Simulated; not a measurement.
Input file:

```yaml
crystal:
  periodic: [false, false, false]
  atoms:
    - { symbol: Si, position_ang: [0.0, 0.0, 0.0] }
    - { symbol: F, position_ang: [0.0, 0.0, 1.94] }
    - { symbol: H, position_ang: [1.3768, 0.0, -0.4862] }
    - { symbol: H, position_ang: [-0.6877, 1.1914, -0.4862] }
    - { symbol: H, position_ang: [-0.6877, -1.1914, -0.4862] }
    - { symbol: O, position_ang: [-1.879, 0.0, 0.6243] }
    - { symbol: H, position_ang: [-2.4241, -0.6297, 0.053] }
    - { symbol: H, position_ang: [-1.1493, 0.0, 1.6846] }
basis:
  gaussian: { orbitals: "6-31G*" }
hamiltonian:
  xc: pbe
  dispersion: d4
relax:
  f_tol: 0.15
  max_steps: 25
  restrain:
    - { distance: [0, 5], at: 2.88, k: 30.0 }
    - { distance: [7, 1], at: 2.12, k: 30.0 }
    - { distance: [0, 1], at: 1.59, k: 30.0 }
    - { distance: [7, 5], at: 1.01, k: 30.0 }
```

Launched with:

```bash
$ dft run input.yaml --threads 1 --pin off --max-ram 2048MiB --backend cpu --events-out ev --progress --plain --runs-dir out
```

Hardware: 1 thread of Arm Neoverse V1 (shared host).

Problem. Roughly how long does this run take, and how much memory?

Solution. 17 s, with a peak of 0.12 GiB, for 9 ionic steps.
